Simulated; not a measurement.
The input, for the program:

```yaml
crystal:
  periodic: [false, false, false]
  atoms:
    - {symbol: Al, position_ang: [0.000000, 0.000000, 1.586946]}
    - {symbol: O, position_ang: [0.000000, 0.000000, -0.146400]}
    - {symbol: O, position_ang: [0.000000, 0.000000, -1.440545]}
basis:
  gaussian: {orbitals: cc-pVDZ}
total_charge: 1
magnetization: {spin_polarized: false, initial_magnetization: 2}
hamiltonian: {xc: {name: PBE}}
correlation: {method: fic_mrcisd_q, electrons: valence}
```

```sh
$ dft run in.yaml --threads 1 --pin off --events-out ev --progress --plain --max-ram 2393MiB
```

Question: One thing in this input was set wrong on purpose, beside settings that are merely unusual. What is the gravest fault, and what does the program do?

Answer: Method needs an active space. How the run ends: refused.
```
Error: this correlation method needs an active space: name one as the reference
```

The CCSD(T)/cc-pVDZ run behind this (3 atoms in its input) lasted 0.03 s of wall time on one thread of Arm Neoverse V1. The host was shared, so the time is rough. The program was a development build.
